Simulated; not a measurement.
A nudged elastic band was laid between two geometries of H$_{4}$SSi$_{2}$ (7 atoms, charge 0, multiplicity 1).

Method: RKS PBE-D4/def2-SVP.

```yaml
movable_images: 5
climbing_image: yes
spring: 5.0 eV/Å²
optimiser: quadratic models (default)
start_path: through a guess of the saddle point
force_threshold: 0.05 eV/Å
iteration_limit: 60
end_points: relaxed
```

Image 0:

```xyz
7
Properties=species:S:1:pos:R:3
Si -0.873 1.040 -1.068
Si 0.070 -0.141 0.560
S 1.438 -1.746 0.141
H -1.304 0.106 -2.176
H -2.106 1.695 -0.482
H 0.499 0.523 1.842
H 2.276 -1.477 1.183
```

Image 6:

```xyz
7
Properties=species:S:1:pos:R:3
Si -0.721 0.899 -0.271
Si 0.257 -0.535 1.414
S 1.367 -1.613 -0.081
H -0.310 0.629 -1.698
H -2.226 0.786 -0.177
H -0.373 2.332 0.063
H 2.006 -2.497 0.749
```

**Question.** Which bonds break or form, and what moves?

**Answer.** Bonds broken: Si2–H6. Bonds formed: Si1–H6.

**Question.** Give the energies along the band, and the barrier.

**Answer.** The forces met the threshold. The highest image is number 2 of 0 to 6, 0.58 eV above the first end and 0.93 eV above the last; the last end lies 0.36 eV below the first. A vibrational analysis at the climbing image gives one clearly imaginary mode, 595i cm⁻¹: a first-order saddle point. The orbitals stay closed-shell, which can raise the energy where a bond breaks towards radicals; this wasn't checked here.

```json
{"image": "0", "path coordinate (Å)": "0.00", "energy (eV)": "0.00", "Si2–H6 (Å)": "1.51", "Si1–H6 (Å)": "3.26"}
{"image": "1", "path coordinate (Å)": "0.97", "energy (eV)": "0.18", "Si2–H6 (Å)": "1.51", "Si1–H6 (Å)": "2.91"}
{"image": "2", "path coordinate (Å)": "1.94", "energy (eV)": "0.58", "Si2–H6 (Å)": "1.59", "Si1–H6 (Å)": "2.18"}
{"image": "3", "path coordinate (Å)": "2.68", "energy (eV)": "0.14", "Si2–H6 (Å)": "1.96", "Si1–H6 (Å)": "1.65"}
{"image": "4", "path coordinate (Å)": "3.42", "energy (eV)": "-0.22", "Si2–H6 (Å)": "2.76", "Si1–H6 (Å)": "1.52"}
{"image": "5", "path coordinate (Å)": "4.16", "energy (eV)": "-0.35", "Si2–H6 (Å)": "3.17", "Si1–H6 (Å)": "1.51"}
{"image": "6", "path coordinate (Å)": "4.89", "energy (eV)": "-0.36", "Si2–H6 (Å)": "3.23", "Si1–H6 (Å)": "1.51"}
```

**Question.** What is the geometry of the highest image?

**Answer.** 
```xyz
7
Properties=species:S:1:pos:R:3:forces:R:3
Si -1.011 0.576 -0.741 -0.01 0.00 0.00
Si 0.006 -0.406 0.998 -0.02 0.01 0.01
S 1.716 -1.436 0.100 0.01 0.00 -0.02
H -1.101 0.474 -2.254 0.00 0.00 0.00
H -2.002 1.623 -0.300 0.00 0.00 0.00
H 0.286 1.161 0.915 0.00 0.00 0.00
H 2.106 -1.992 1.282 0.01 -0.01 0.01
```

**Question.** What are the harmonic wavenumbers there?

**Answer.** 595i, 117, 223, 361, 400, 468, 504, 589, 753, 770, 919, 1747, 2084, 2158, 2608 cm⁻¹.

The band took 11 iterations and of the order of 2 core-minutes.

Time of the run: 2 min on 1 thread of Intel(R) Xeon(R) Processor @ 2.70GHz, on a shared host, peak memory 0.14 GiB.
